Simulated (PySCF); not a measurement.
**SiCl2 (SMILES Cl[Si]Cl) at B3LYP/STO-6G**

Aim: the energy change on altering one bond length of SiCl2 at B3LYP/STO-6G, from 2 runs. The job is set up through a Python script.

The results are computed with PySCF 2.14.0.

12 further runs of the same task are left out: 4 that didn't finish, 8 set aside as unsound or not needed.

## Step 1: The structure to begin with

SiCl2: 3 atoms, total charge 0, spin state singlet. SMILES: `Cl[Si]Cl`. The shape is that of a PBE0-D4/def2-TZVP optimisation.

Bond lengths: Cl1–Si2 2.077 Å, Si2–Cl3 2.077 Å. Angles: Cl1–Si2–Cl3 101.3°.

## Step 2: A single-point energy at B3LYP/STO-6G

input.py reads:

```python
from pyscf import gto, dft

mol = gto.M(
    atom='Cl 0.293800 1.603800 0.338000; Si -0.770100 -0.010400 -0.422000; Cl 0.476300 -1.593400 0.084000',
    basis='sto-6g',
    verbose=3,
    max_memory=1860,
    spin=0,
)

ks = dft.RKS(mol, xc='b3lyp')
ks.conv_tol = 1e-10
ks.grids.level = 5
ks.kernel()
if not ks.converged:
    ks = ks.newton().run(ks.mo_coeff, ks.mo_occ)

e_final = ks.e_tot
print('E = %.10f Eh' % e_final)
```

Started as:

```sh
$ OMP_NUM_THREADS=1 python input.py
```

The log of the run:

```text
converged SCF energy = -1205.72724464194
E = -1205.7272446419 Eh
```

It took 3.3 s on 1 thread of Arm Neoverse V2, shared host; peak memory 0.22 GiB.

## Step 3: The distorted shape

run.py reads:

```python
from pyscf import gto, dft

system = gto.M(
    atom='''
Cl    -0.703348     2.870235    -0.066811
Si    -1.767248     1.256035    -0.826811
Cl     0.476300    -1.593400     0.084000
''',
    charge=0,
    basis='sto-6g',
    verbose=4,
    max_memory=1860,
)

calc0 = dft.RKS(system)
calc0.xc = 'b3lyp'
calc0.conv_tol = 1e-10
calc0.grids.level = 5
calc0.kernel()
if not calc0.converged:
    calc0 = calc0.newton().run(calc0.mo_coeff, calc0.mo_occ)

e_tot = calc0.e_tot
print('E = %.10f Eh' % e_tot)
```

Started as:

```sh
$ OMP_NUM_THREADS=1 python run.py
```

The log of the run:

```text
PySCF version 2.14.0

[INPUT] num. atoms = 3
[INPUT] num. electrons = 48
[INPUT] charge = 0
[INPUT] spin (= nelec alpha-beta = 2S) = 0
[INPUT] symmetry False subgroup None
[INPUT] Mole.unit = angstrom
[INPUT] Symbol           X                Y                Z      unit          X                Y                Z       unit  Magmom
[INPUT]  1 Cl    -0.703348000000   2.870235000000  -0.066811000000 AA   -1.329135090261   5.423958063141  -0.126254492108 Bohr   0.0
[INPUT]  2 Si    -1.767248000000   1.256035000000  -0.826811000000 AA   -3.339614714185   2.373562152868  -1.562446346778 Bohr   0.0
[INPUT]  3 Cl     0.476300000000  -1.593400000000   0.084000000000 AA    0.900076553130  -3.011089606882   0.158736994463 Bohr   0.0

nuclear repulsion = 127.417260284355
number of shells = 15
number of NR pGTOs = 162
number of NR cGTOs = 27
basis = sto-6g
ecp = {}

[... 60 lines left out ...]
WARN: HOMO -0.0103397069281146 == LUMO -0.0102106640139226
[... 28 lines left out ...]
converged SCF energy = -1205.57273286823
E = -1205.5727328682 Eh
```

It took 7.5 s on 1 thread of Arm Neoverse V2, shared host; peak memory 0.22 GiB.

## Step 4: Summary of results

At B3LYP/STO-6G:

| quantity | value |
| --- | --- |
| first shape: total energy | -1205.72724 Eh |
| first shape: dipole moment | 2.59 D |
| first shape: HOMO energy | -5.46 eV |
| first shape: LUMO energy | -0.40 eV |
| first shape: HOMO–LUMO gap | 5.07 eV |
| distorted shape: total energy | -1205.57273 Eh |
| distorted shape: dipole moment | 8.10 D |
| distorted shape: HOMO energy | -3.19 eV |
| distorted shape: LUMO energy | -2.04 eV |
| distorted shape: HOMO–LUMO gap | 1.15 eV |
| energy change with the Si2–Cl3 bond stretched from 2.077 to 3.739 Å | 4.204 eV |

One bond (distorted shape) is far stretched, which a spin-restricted single reference describes badly; a broken-symmetry solution may lie lower. With the Si2–Cl3 bond stretched from 2.077 to 3.739 Å the energy rises by 4.20 eV (97 kcal/mol). The first shape isn't relaxed at this level, so the change isn't measured from a minimum. A restricted reference can't describe the breaking bond well at this length. The minimal basis adds a large error of its own. Mulliken charges (first shape) run from -0.33 on Cl1 to +0.66 on Si2; they depend strongly on the basis.
